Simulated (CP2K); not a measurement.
# C2H6Si (SMILES CC[SiH]) at GFN2-xTB

Aim: the energy change on altering one bond length of C2H6Si at GFN2-xTB, from 2 runs. 

Program for the calculation: CP2K 2026.2.

2 further runs of the same task are left out: 2 set aside as unsound or not needed. Runs told in other sessions of the task aren't counted.

## Step 1: The system as given

C2H6Si: 9 atoms, total charge 0, spin state singlet. As SMILES, `CC[SiH]`. The shape is that of a PBE0-D4/def2-TZVP optimisation. This is one conformer, not always the lowest.

Bond lengths: C1–C2 1.523 Å, C2–Si3 1.891 Å, C1–H4 1.094 Å, C1–H5 1.093 Å, C1–H6 1.092 Å, C2–H7 1.095 Å, C2–H8 1.111 Å, Si3–H9 1.532 Å. Some angles: C1–C2–Si3 121.0°, C1–C2–H7 111.7°, C1–C2–H8 109.8°, Si3–C2–H7 110.3°, Si3–C2–H8 97.9°, C2–C1–H4 112.0°, C2–C1–H5 111.1°, C2–C1–H6 111.0°, C2–Si3–H9 94.7°, H7–C2–H8 104.1°.

## Step 2: A single-point energy at GFN2-xTB

The input, run.inp:

```
&GLOBAL
 PROJECT run
 RUN_TYPE ENERGY
 PRINT_LEVEL MEDIUM
&END GLOBAL

&FORCE_EVAL
 METHOD Quickstep
 &DFT
  &QS
   METHOD XTB
   EPS_DEFAULT 1.0E-10
   &XTB
    GFN_TYPE TBLITE
    &TBLITE
     METHOD GFN2
    &END TBLITE
    CHECK_ATOMIC_CHARGES F
   &END XTB
  &END QS
  &POISSON
   PERIODIC NONE
   POISSON_SOLVER ANALYTIC
  &END POISSON
  &SCF
   SCF_GUESS ATOMIC
   EPS_SCF 1.0E-06
   MAX_SCF 150
   ADDED_MOS 4
   &DIAGONALIZATION
    ALGORITHM STANDARD
   &END DIAGONALIZATION
   &MIXING
    METHOD DIRECT_P_MIXING
    ALPHA 0.4
   &END MIXING
  &END SCF
  &PRINT
   &MOMENTS
    PERIODIC F
    REFERENCE COM
    MAX_MOMENT 1
   &END MOMENTS
   &MO ON
    ENERGIES T
    OCCUPATION_NUMBERS T
    NDIGITS 6
    &EACH
     QS_SCF 0
    &END EACH
    ADD_LAST NUMERIC
   &END MO
   &HIRSHFELD OFF
   &END HIRSHFELD
  &END PRINT
 &END DFT
 &SUBSYS
  &CELL
   ABC 18.7 18.9 19.6
   PERIODIC NONE
  &END CELL
  &COORD
   C     -0.593600     0.495600    -0.562700
   C      0.423400    -0.563800    -0.158900
   Si     1.475100    -0.358700     1.398700
   H     -1.208900     0.173100    -1.407700
   H     -0.098000     1.423000    -0.860500
   H     -1.258400     0.736300     0.269500
   H      1.051000    -0.864800    -1.004300
   H     -0.103000    -1.497700     0.133400
   H      0.401100     0.410600     2.175300
  &END COORD
  &TOPOLOGY
   &CENTER_COORDINATES
   &END CENTER_COORDINATES
  &END TOPOLOGY
 &END SUBSYS
&END FORCE_EVAL
```

Started as:

```sh
$ OMP_NUM_THREADS=1 cp2k.psmp run.inp > run.out
```

The log of the run:

```text
CP2K| version string:                                       CP2K version 2026.2
[...]
 GLOBAL| Method name                                                        CP2K
[...]
 GLOBAL| Run type                                                         ENERGY
[...]
                             - Atoms:                                          9
[...]
                             - Spherical basis functions:                     23
[...]
 Number of electrons:                                                         18
[...]
  *** SCF run converged in    13 steps ***
[...]
  Fermi energy:                                                -0.26547697719806
[...]
 TB_DIPOLE| Moment [Debye]          1.63307894      -0.31684623       1.03564243
 TB_DIPOLE| Derivative [a.u.]       0.00000000       0.00000000       0.00000000
[...]
 ENERGY| Total FORCE_EVAL ( QS ) energy [hartree]             -8.988790559666496
[...]
```

It took 1.3 s on 1 thread of Intel Xeon Platinum 8259CL at 2.50GHz (Skylake/Cascade Lake), shared host; peak memory 0.19 GiB.

## Step 3: The distorted shape at the same level

The input, run.inp:

```
&FORCE_EVAL
  METHOD Quickstep
  &DFT
    &QS
      METHOD XTB
      EPS_DEFAULT 1.0E-10
      &XTB
        GFN_TYPE TBLITE
        &TBLITE
          METHOD GFN2
        &END
        CHECK_ATOMIC_CHARGES F
      &END
    &END
    &POISSON
      PERIODIC NONE
      POISSON_SOLVER ANALYTIC
    &END
    &SCF
      SCF_GUESS ATOMIC
      EPS_SCF 1.0E-06
      MAX_SCF 150
      ADDED_MOS 4
      &DIAGONALIZATION
        ALGORITHM STANDARD
      &END
      &MIXING
        METHOD DIRECT_P_MIXING
        ALPHA 0.4
      &END
    &END
    &PRINT
      &MOMENTS
        PERIODIC F
        REFERENCE COM
        MAX_MOMENT 1
      &END
      &MO ON
        ENERGIES T
        OCCUPATION_NUMBERS T
        NDIGITS 6
        &EACH
          QS_SCF 0
        &END
        ADD_LAST NUMERIC
      &END
      &HIRSHFELD OFF
      &END
    &END
  &END
  &SUBSYS
    &CELL
      ABC 19 18.9 20.1
      PERIODIC NONE
    &END
    &COORD
      C     -0.909087     0.434075    -1.029946
      C      0.107913    -0.625325    -0.626146
      Si     1.475100    -0.358700     1.398700
      H     -1.524387     0.111575    -1.874946
      H     -0.413487     1.361475    -1.327746
      H     -1.573887     0.674775    -0.197746
      H      0.735513    -0.926325    -1.471546
      H     -0.418487    -1.559225    -0.333846
      H      0.401100     0.410600     2.175300
    &END
    &TOPOLOGY
      &CENTER_COORDINATES
      &END
    &END
  &END
&END

&GLOBAL
  PROJECT_NAME run
  RUN_TYPE ENERGY
  PRINT_LEVEL MEDIUM
&END
```

Started as:

```sh
$ OMP_NUM_THREADS=1 cp2k.psmp -i run.inp -o run.out
```

The log of the run:

```text
CP2K| version string:                                       CP2K version 2026.2
[...]
 GLOBAL| Method name                                                        CP2K
[...]
 GLOBAL| Run type                                                         ENERGY
[...]
                             - Atoms:                                          9
[...]
                             - Spherical basis functions:                     23
[...]
 Number of electrons:                                                         18
[...]
  *** SCF run converged in    22 steps ***
[...]
  Fermi energy:                                                -0.27713726196004
[...]
 TB_DIPOLE| Moment [Debye]          2.20653643      -0.14032791       1.94402960
 TB_DIPOLE| Derivative [a.u.]       0.00000000       0.00000000       0.00000000
[...]
 ENERGY| Total FORCE_EVAL ( QS ) energy [hartree]             -8.950839856832955
[...]
```

Wall time 1.4 s (1 thread of Intel Xeon Platinum 8259CL at 2.50GHz (Skylake/Cascade Lake), shared host); peak memory 0.19 GiB.

## Step 4: Results

At GFN2-xTB:

```
                                                          quantity          value
                                         first shape: total energy    -8.98879 Eh
            first shape: dipole moment (from atomic charges alone)         1.96 D
                                          first shape: HOMO energy       -8.67 eV
                                          first shape: LUMO energy       -6.33 eV
                                        first shape: HOMO–LUMO gap        2.34 eV
                                    first shape: dispersion energy  -11.73 kJ/mol
                                     distorted shape: total energy    -8.95084 Eh
        distorted shape: dipole moment (from atomic charges alone)         2.94 D
                                      distorted shape: HOMO energy       -8.61 eV
                                      distorted shape: LUMO energy       -6.65 eV
                                    distorted shape: HOMO–LUMO gap        1.96 eV
                                distorted shape: dispersion energy  -11.97 kJ/mol
energy change with the C2–Si3 bond stretched from 1.891 to 2.458 Å       1.033 eV
```

With the C2–Si3 bond stretched from 1.891 to 2.458 Å the energy rises by 1.03 eV (100 kJ/mol). The first shape isn't relaxed at this level, so the change isn't measured from a minimum. The dipole (first shape) comes from point charges on the atoms alone, without atomic dipoles, so it is partial. The dipole (distorted shape) comes from point charges on the atoms alone, without atomic dipoles, so it is partial.
